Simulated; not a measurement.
# A rate constant, worked out

An elementary step of C₃H₆S, closed shell (C₃H₆S (C=C(C)S) → C₃H₆S (C=C(C)S); H–C broken or loosened, H–C formed or tightened). The start structure is the reactant molecule, and the electronic barrier above it is 3.373 eV by CCSD(T) at an estimated basis limit (MP2 extrapolated from triple and quadruple zeta, plus CCSD(T) − MP2 in triple zeta). Basis: def2-TZVPP and def2-QZVPP; cores frozen in the correlated methods. Extrapolation: Hartree–Fock as exp(−7.88 √X), correlation as X^−2.97. Harmonic wavenumbers at PBE0-D4/def2-TZVP, in cm⁻¹:

Start: 152, 208, 330, 386, 455, 654, 705, 901, 938, 952, 1027, 1065, 1233, 1397, 1433, 1466, 1481, 1700, 2713, 3043, 3106, 3139, 3164, 3253.

Saddle: 1773i, 307, 363, 414, 479, 588, 724, 881, 903, 920, 954, 1032, 1072, 1260, 1360, 1454, 1503, 1572, 1607, 2695, 3082, 3086, 3170, 3172.

Question: Work out the transition-state-theory rate constant at 900 K from these numbers alone (harmonic vibrations; rotation, path degeneracy and anharmonicity left out), and the Wigner tunnelling factor. Use 1 cm⁻¹ = 1.2398 × 10⁻⁴ eV and k_B = 8.617 × 10⁻⁵ eV/K.

Answer: Zero-point energies, half the sums: start 34901/2 cm⁻¹ = 2.1636 eV; saddle, real modes only, 32598/2 cm⁻¹ = 2.0208 eV.
Barrier with zero-point energy: 3.373 + 2.0208 − 2.1636 = 3.2302 eV.
k_BT = 0.07756 eV, so the barrier is 41.65 k_BT.
Vibrational partition functions from the zero-point level, ln q = −Σ ln(1 − exp(−hν/k_BT)): start 7.818, saddle 6.126.
k = (k_BT/h) exp(ln q‡ − ln q) exp(−E0/k_BT), with log₁₀(k_BT/h in s⁻¹) = 13.27: log₁₀ k = 13.27 + (-1.692 − 41.65)/2.3026 = -5.55, so k ≈ 3 × 10^(-6) s⁻¹.
Wigner factor: 1 + (hν‡/k_BT)²/24 = 1 + (2.83)²/24 = 1.33. A change of 1 kcal/mol (0.043 eV) in the barrier would change k by a factor of 1.7 at this temperature.

The T1 diagnostic stays at or below 0.013. The restricted Hartree–Fock reference is unstable towards an unrestricted one at one or more of these structures.

For scale, one of the runs: CCSD(T)/def2-TZVPP, 219 basis functions (an equivalent command: `dft run in.yaml --threads 4`). The run took 59 s on 4 CPU threads (shared host), with 3.4 GiB of host memory at its peak.
